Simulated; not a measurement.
An input meant for the cluster B₃H (charge 0, singlet).

```yaml
crystal:
  periodic: [true, true, true]
  atoms:
    - {symbol: B, position_ang: [0.748923, 0.126644, 0.992319]}
    - {symbol: B, position_ang: [-0.734264, 0.480439, 0.934787]}
    - {symbol: B, position_ang: [0.064962, -0.139061, -0.387361]}
    - {symbol: H, position_ang: [-0.079611, -0.468023, -1.539745]}
basis:
  gaussian: {orbitals: def2-TZVPP}
hamiltonian: {xc: {name: B97M-V}}
output: {forces: true}
```

```sh
$ dft run in.yaml --threads 4 --pin off --events-out ev --progress --plain --max-ram 3916MiB
```

Shortened log:

```
Error: YAML parse error: error: line 2 column 3: crystal: missing field `lattice` (a structure is typed as `lattice` and `atoms`, a molecule's as `atoms` in Å alone, or read from a run's directory, `checkpoint`)
 --> <input>:2:3
1 | crystal:
2 |   periodic: [true, true, true]
3 |   atoms:
4 |     - {symbol: B, position_ang: [0.748923, 0.126644, 0.992319]}
```

Question: What is wrong with this run?

Answer: The species is marked periodic without a cell. The input was rejected before any iteration.

Timing: the calculation behind this (4 atoms in its input) lasted 0.05 s of wall time on 4 threads of Arm Neoverse V2. The host was shared with other jobs. The program was a development build.
